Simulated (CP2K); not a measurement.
# AlNH3O (SMILES [NH2][Al][OH]): UPBE0/TZV2P-MOLOPT-PBE0-GTH (core potential), part 2 of 2

CP2K 2026.2. The steps go on from the part before.

### Step 3. The singlet cation

File gas.inp:

```
&GLOBAL
  PROJECT gas
  RUN_TYPE ENERGY
  PRINT_LEVEL MEDIUM
&END GLOBAL

&FORCE_EVAL
  METHOD Quickstep
  &DFT
    BASIS_SET_FILE_NAME BASIS_MOLOPT_UZH
    BASIS_SET_FILE_NAME BASIS_ADMM_UZH
    POTENTIAL_FILE_NAME POTENTIAL_UZH
    CHARGE 1
    ! Quickstep
    &QS
      METHOD GPW
      EPS_DEFAULT 1.0E-10
    &END QS
    ! plane-wave cutoff in Ry
    &MGRID
      CUTOFF 400
      REL_CUTOFF 50
      NGRIDS 4
    &END MGRID
    &POISSON
      PERIODIC NONE
      POISSON_SOLVER MULTIPOLE
    &END POISSON
    ! self-consistent field
    &SCF
      SCF_GUESS ATOMIC
      EPS_SCF 1.0E-06
      MAX_SCF 40
      &OT
        MINIMIZER CG
        PRECONDITIONER FULL_ALL
      &END OT
      &OUTER_SCF
        EPS_SCF 1.0E-06
        MAX_SCF 10
      &END OUTER_SCF
    &END SCF
    &XC
      &XC_FUNCTIONAL
        &PBE
          SCALE_X 0.75
          SCALE_C 1.0
        &END PBE
      &END XC_FUNCTIONAL
      ! exact exchange
      &HF
        FRACTION 0.25
        &SCREENING
          EPS_SCHWARZ 1.0E-09
        &END SCREENING
        &MEMORY
          MAX_MEMORY 1050
        &END MEMORY
      &END HF
    &END XC
    &AUXILIARY_DENSITY_MATRIX_METHOD
      ADMM_TYPE ADMMS
      EXCH_CORRECTION_FUNC PBEX
    &END AUXILIARY_DENSITY_MATRIX_METHOD
    ! extra output
    &PRINT
      &MOMENTS
        PERIODIC F
        REFERENCE COM
        MAX_MOMENT 1
      &END MOMENTS
      &MO_CUBES
        NLUMO 5
        NHOMO -1
        WRITE_CUBE F
      &END MO_CUBES
      &HIRSHFELD OFF
      &END HIRSHFELD
    &END PRINT
  &END DFT
  ! atoms, cell and kinds
  &SUBSYS
    ! box in angstrom
    &CELL
      ABC 10.4 8.5 10
      PERIODIC NONE
    &END CELL
    &COORD
      UNIT bohr
      N     -1.7459180     0.4539122    -1.4377036
      Al     1.1247650     1.1362923     0.1336036
      O      2.2565220    -1.1687956     2.0809664
      H     -2.7104342    -1.1784332    -1.2419280
      H     -2.6356010     1.6281880    -2.6395695
      H      3.7902237    -0.9922952     3.0175147
    &END COORD
    &TOPOLOGY
      &CENTER_COORDINATES
      &END CENTER_COORDINATES
    &END TOPOLOGY
    &KIND N
      BASIS_SET ORB TZV2P-MOLOPT-PBE0-GTH-q5
      BASIS_SET AUX_FIT admm-tzp-q5
      POTENTIAL GTH-PBE0-q5
    &END KIND
    &KIND Al
      BASIS_SET ORB TZV2P-MOLOPT-PBE0-GTH-q3
      BASIS_SET AUX_FIT admm-tzp-q3
      POTENTIAL GTH-PBE0-q3
    &END KIND
    &KIND O
      BASIS_SET ORB TZV2P-MOLOPT-PBE0-GTH-q6
      BASIS_SET AUX_FIT admm-tzp-q6
      POTENTIAL GTH-PBE0-q6
    &END KIND
    &KIND H
      BASIS_SET ORB TZV2P-MOLOPT-PBE0-GTH-q1
      BASIS_SET AUX_FIT admm-tzp-q1
      POTENTIAL GTH-PBE0-q1
    &END KIND
  &END SUBSYS
&END FORCE_EVAL
```

Started as:

```console
OMP_NUM_THREADS=1 cp2k.psmp -i gas.inp -o gas.out
```

The log of the run:

```text
CP2K| version string:                                       CP2K version 2026.2
 CP2K| Input file name                                                   gas.inp

 GLOBAL| Basis set file name                                    BASIS_MOLOPT_UZH
 GLOBAL| Potential file name                                       POTENTIAL_UZH
 GLOBAL| Coordinate file name                                      __STD_INPUT__
 GLOBAL| Method name                                                        CP2K
 GLOBAL| Project name                                                        gas
 GLOBAL| Run type                                                         ENERGY
 GLOBAL| FFT library                                                       FFTW3
 GLOBAL| Diagonalization library                                       ScaLAPACK
 GLOBAL| Global print level                                               MEDIUM
 GLOBAL| Total number of message passing processes                             1
 GLOBAL| Number of threads for this process                                    1
 GLOBAL| CPU model name                                 Intel(R) Xeon(R) 6975P-C

 CELL| Volume [angstrom^3]:                                           884.000000
 CELL| Vector a [angstrom]:      10.400     0.000     0.000   |a| =    10.400000
 CELL| Vector b [angstrom]:       0.000     8.500     0.000   |b| =     8.500000
 CELL| Vector c [angstrom]:       0.000     0.000    10.000   |c| =    10.000000
 CELL| Angle (b,c), alpha [degree]:                                    90.000000
 CELL| Angle (a,c), beta  [degree]:                                    90.000000
 CELL| Angle (a,b), gamma [degree]:                                    90.000000
 CELL| Numerically orthorhombic:                                             YES
 CELL| Periodicity                                                          NONE

 GENERATE|  Preliminary Number of Bonds generated:                             0
 GENERATE|  Achieved consistency in connectivity generation.

 PW_GRID| Information for grid number                                          1
 PW_GRID| Cutoff [a.u.]                                                     29.4
 PW_GRID| spherical cutoff:                                                   NO
 PW_GRID|   Bounds   1              0      49                Points:          50
 PW_GRID|   Bounds   2              0      49                Points:          50
 PW_GRID|   Bounds   3              0      49                Points:          50
 PW_GRID| Volume element (a.u.^3)  0.4772E-01     Volume (a.u.^3)      5965.5278
 PW_GRID| Grid span                                                    HALFSPACE

 DFT| Spin restricted Kohn-Sham (RKS) calculation                            RKS
 DFT| Multiplicity                                                             1
 DFT| Number of spin states                                                    1
 DFT| Charge                                                                   1
 DFT| Self-interaction correction (SIC)                                       NO
 DFT| Cutoffs: density                                              1.000000E-10
 DFT|          gradient                                             1.000000E-10
 DFT|          tau                                                  1.000000E-10
 DFT|          cutoff_smoothing_range                               0.000000E+00
 DFT| XC density smoothing                                                  NONE
 DFT| XC derivatives                                                          PW

 FUNCTIONAL| PBE:

 QS| Method:                                                                 GPW
 QS| Density plane wave grid type                        NON-SPHERICAL FULLSPACE
 QS| Number of grid levels:                                                    4
 QS| Density cutoff [a.u.]:                                                200.0
 QS| Multi grid cutoff [a.u.]: 1) grid level                               200.0
 QS|                           2) grid level                                66.7
 QS|                           3) grid level                                22.2
 QS|                           4) grid level                                 7.4
 QS| Grid level progression factor:                                          3.0
 QS| Relative density cutoff [a.u.]:                                        25.0
 QS| Interaction thresholds: eps_pgf_orb:                                1.0E-05
 QS|                         eps_filter_matrix:                          0.0E+00
 QS|                         eps_core_charge:                            1.0E-12
 QS|                         eps_rho_gspace:                             1.0E-10
 QS|                         eps_rho_rspace:                             1.0E-10
 QS|                         eps_gvg_rspace:                             1.0E-05
 QS|                         eps_ppl:                                    1.0E-02
 QS|                         eps_ppnl:                                   1.0E-07

 ADMM| Specific ADMM type specified                                        ADMMS
 ADMM| Density matrix purification method                                   NONE
 ADMM| Orbital projection with charge constrain
 ADMM| Use Merlot (2014) scaling model
 ADMM| eps_filter                                                0.000000000
 ADMM| Exchange functional in correction term                               PBEX

 ATOMIC KIND INFORMATION

  1. Atomic kind: N                                     Number of atoms:       1

     Orbital Basis Set                                  TZV2P-MOLOPT-PBE0-GTH-q5

[... 219 lines left out ...]
  Decoupling Energy:                                               0.1076526092
[... 4 lines left out ...]
  Decoupling Energy:                                               0.0900066874
[... 3 lines left out ...]
  Decoupling Energy:                                               0.0906022954
[... 3 lines left out ...]
  Decoupling Energy:                                               0.0892044828
[... 3 lines left out ...]
  Decoupling Energy:                                               0.0892742162
[... 3 lines left out ...]
  Decoupling Energy:                                               0.0899160486
[... 3 lines left out ...]
  Decoupling Energy:                                               0.0896169661
[... 3 lines left out ...]
  Decoupling Energy:                                               0.0890123776
[... 3 lines left out ...]
  Decoupling Energy:                                               0.0885641171
[... 3 lines left out ...]
  Decoupling Energy:                                               0.0885541181
[... 3 lines left out ...]
  Decoupling Energy:                                               0.0886027982
[... 3 lines left out ...]
  Decoupling Energy:                                               0.0885075704
[... 3 lines left out ...]
  Decoupling Energy:                                               0.0884738323
[... 3 lines left out ...]
  Decoupling Energy:                                               0.0885173393
[... 3 lines left out ...]
  Decoupling Energy:                                               0.0885038796
[... 3 lines left out ...]
  Decoupling Energy:                                               0.0884731485
[... 3 lines left out ...]
  Decoupling Energy:                                               0.0884658338
[... 3 lines left out ...]
  Decoupling Energy:                                               0.0884716556
[... 3 lines left out ...]
  Decoupling Energy:                                               0.0884745435
[... 3 lines left out ...]
  Decoupling Energy:                                               0.0884752954
[... 3 lines left out ...]
  Decoupling Energy:                                               0.0884762680
[... 3 lines left out ...]
  Decoupling Energy:                                               0.0884780114
[... 3 lines left out ...]
  Decoupling Energy:                                               0.0884778555
[... 3 lines left out ...]
  Decoupling Energy:                                               0.0884754915
[... 3 lines left out ...]
  Decoupling Energy:                                               0.0884754531
[... 3 lines left out ...]
  Decoupling Energy:                                               0.0884770443
[... 3 lines left out ...]
  Decoupling Energy:                                               0.0884782546
[... 3 lines left out ...]
  Decoupling Energy:                                               0.0884763648
[... 3 lines left out ...]
  Decoupling Energy:                                               0.0884736680
[... 3 lines left out ...]
  Decoupling Energy:                                               0.0884739440
[... 3 lines left out ...]
  Decoupling Energy:                                               0.0884754178
[... 3 lines left out ...]
  Decoupling Energy:                                               0.0884750822
[... 3 lines left out ...]
  Decoupling Energy:                                               0.0884738530
[... 3 lines left out ...]
  Decoupling Energy:                                               0.0884742842
[... 3 lines left out ...]
  Decoupling Energy:                                               0.0884745214
[... 3 lines left out ...]
  Decoupling Energy:                                               0.0884741448
[... 3 lines left out ...]
  Decoupling Energy:                                               0.0884740504
[... 3 lines left out ...]
  Decoupling Energy:                                               0.0884741128
[... 3 lines left out ...]
  Decoupling Energy:                                               0.0884742293
[... 3 lines left out ...]
  Decoupling Energy:                                               0.0884742720
[... 12 lines left out ...]
  Hartree energy:                                              32.30072331123431
[... 1 line left out ...]
  Hartree-Fock Exchange energy:                                -1.76062295280130
[... 1 line left out ...]
  Total energy:                                               -29.52271789101023

  outer SCF iter =    1 RMS gradient =   0.76E-05 energy =        -29.5227178910

  ----------------------------------- OT ---------------------------------------
  Minimizer      : CG                  : conjugate gradient
  Preconditioner : FULL_ALL            : diagonalization, state selective
  Precond_solver : DEFAULT
  Line search    : 2PNT                : 2 energies, one gradient
  stepsize       :    0.15000000                  energy_gap     :    0.08000000
  eps_taylor     :   0.10000E-15                  max_taylor     :             4
  ----------------------------------- OT ---------------------------------------

  Step     Update method      Time    Convergence         Total energy    Change
  ------------------------------------------------------------------------------
  Decoupling Energy:                                               0.0884742294
     1 OT CG       0.15E+00    3.7     0.00000454       -29.5227178934 -2.39E-09
  Decoupling Energy:                                               0.0884742693
     - OT LS       0.18E+00    1.0                      -29.5227178952
  Decoupling Energy:                                               0.0884742769
     2 OT CG       0.18E+00    2.1     0.00000286       -29.5227178953 -1.90E-09
  Decoupling Energy:                                               0.0884743868
     - OT LS       0.13E+00    1.2                      -29.5227178957
  Decoupling Energy:                                               0.0884743551
     3 OT CG       0.13E+00    1.8     0.00000045       -29.5227178958 -5.39E-10

  *** SCF run converged in     3 steps ***

  Electronic density on regular grids:        -16.0000000009       -0.0000000009
  Core density on regular grids:               16.9999999986       -0.0000000014
  Total charge density on r-space grids:        0.9999999978
  Total charge density g-space grids:           0.9999999978

  Overlap energy of the core charge distribution:               0.00000028147803
  Self energy of the core charge distribution:                -75.71345016855061
  Core Hamiltonian energy:                                     21.52147125982881
  Hartree energy:                                              32.30063072864692
  Exchange-correlation energy:                                 -5.87074088673930
  Hartree-Fock Exchange energy:                                -1.76062911050050

  Total energy:                                               -29.52271789583663

  outer SCF iter =    2 RMS gradient =   0.45E-06 energy =        -29.5227178958
  outer SCF loop converged in   2 iterations or   84 steps

 !-----------------------------------------------------------------------------!
                     Mulliken Population Analysis

 #  Atom  Element  Kind  Atomic population                           Net charge
       1     N        1          5.382617                             -0.382617
       2     Al       2          1.754031                              1.245969
       3     O        3          6.353730                             -0.353730
       4     H        4          0.827887                              0.172113
       5     H        4          0.855067                              0.144933
       6     H        4          0.826667                              0.173333
 # Total charge                             16.000000                  1.000000

 !-----------------------------------------------------------------------------!

 ELECTRIC/MAGNETIC MOMENTS
  Reference Point [Bohr]              9.96035539      8.10256628      9.52445281
  Charges
    Electronic=    -16.00000000    Core=    17.00000000    Total=     1.00000000
  Dipoles are based on the traditional operator.
  Dipole moment [Debye]
    X=  0.1890594E+01 Y=  0.4168576E+01 Z= -0.8477007E+00  Total=      4.6551013

  Eigenvalues of the occupied subspace spin            1
 ---------------------------------------------
      -1.24168582     -1.06928481     -0.74605357     -0.69935806
      -0.64963122     -0.59216569     -0.56488317     -0.48700807
 Fermi Energy [eV] :  -13.252164

  Using OT eigensolver for additional unoccupied orbitals spin            1
  Lowest Eigenvalues of the unoccupied subspace spin            1
 -----------------------------------------------------
 WARNING : did not converge in ot_eigensolver
 number of iterations          299  exceeded maximum
 current gradient / target gradient   9.9101793525586284E-004  /    1.0000000000000001E-005
      -0.36982703     -0.22242456     -0.17278735     -0.14348525
      -0.08519359

 HOMO - LUMO gap [eV] :    3.188658

 ENERGY| Total FORCE_EVAL ( QS ) energy [hartree]            -29.522717895836632

 MEMORY| Estimated peak process memory [MiB]                                 907

 -------------------------------------------------------------------------------
 ----                             MULTIGRID INFO                            ----
 -------------------------------------------------------------------------------
 count for grid        1:          49353          cutoff [a.u.]          200.00
 count for grid        2:          27617          cutoff [a.u.]           66.67
 count for grid        3:          19300          cutoff [a.u.]           22.22
 count for grid        4:           6854          cutoff [a.u.]            7.41
 total gridlevel count  :         103124

 -------------------------------------------------------------------------------
 -                                                                             -
 -                                T I M I N G                                  -
 -                                                                             -
 -------------------------------------------------------------------------------
 SUBROUTINE                       CALLS  ASD         SELF TIME        TOTAL TIME
                                MAXIMUM       AVERAGE  MAXIMUM  AVERAGE  MAXIMUM
 CP2K                                 1  1.0    0.049    0.049  122.013  122.013
 qs_energies                          1  2.0    0.000    0.000  121.461  121.461
 scf_env_do_scf                       1  3.0    0.000    0.000  120.205  120.205
 scf_env_do_scf_inner_loop           84  4.0    0.007    0.007  115.588  115.588
 qs_ks_update_qs_env                 86  5.0    0.001    0.001  109.155  109.155
 rebuild_ks_matrix                   84  6.0    0.000    0.000  109.146  109.146
 qs_ks_build_kohn_sham_matrix        84  7.0    0.016    0.016  109.145  109.145
 qs_vxc_create                      168  8.0    0.006    0.006   80.538   80.538
 xc_rho_set_and_dset_create         168 10.0    1.015    1.015   61.298   61.298
 fft_wrap_pw1pw2                   2081 10.7    0.041    0.041   51.979   51.979
 xc_vxc_pw_create                    86  9.0    0.778    0.778   51.021   51.021
 fft_wrap_pw1pw2_200               1316 12.1    1.174    1.174   49.999   49.999
 xc_functional_eval                 168 11.0    0.003    0.003   36.671   36.671
 pbe_lda_eval                       168 12.0   36.668   36.668   36.668   36.668
 xc_pw_derive                       762 11.0    0.012    0.012   36.210   36.210
 -------------------------------------------------------------------------------

 -------------------------------------------------------------------------------
```

Wall time 2.1 min (1 thread of Intel Xeon 6975P-C (Granite Rapids), shared host); peak memory 0.88 GiB.

### Step 4. Results

This closing draws on all 2 parts.

At UPBE0/TZV2P-MOLOPT-PBE0-GTH (core potential):

```
                                          quantity         value
                      doublet AlNH3O: total energy  -29.82138 Eh
                     doublet AlNH3O: dipole moment        0.90 D
doublet AlNH3O: HOMO energy (highest over α and β)      -5.78 eV
 doublet AlNH3O: LUMO energy (lowest over α and β)      -1.87 eV
                              doublet AlNH3O: ⟨S²⟩         0.753
                      singlet cation: total energy  -29.52272 Eh
                       singlet cation: HOMO energy     -13.25 eV
                       singlet cation: LUMO energy     -10.06 eV
                     singlet cation: HOMO–LUMO gap       3.19 eV
vertical ionisation energy (to the singlet cation)      8.127 eV
```

What this shows: Removing an electron at fixed nuclei costs 8.13 eV (187 kcal/mol). Only the singlet of the ionised species was computed; a triplet could lie lower.
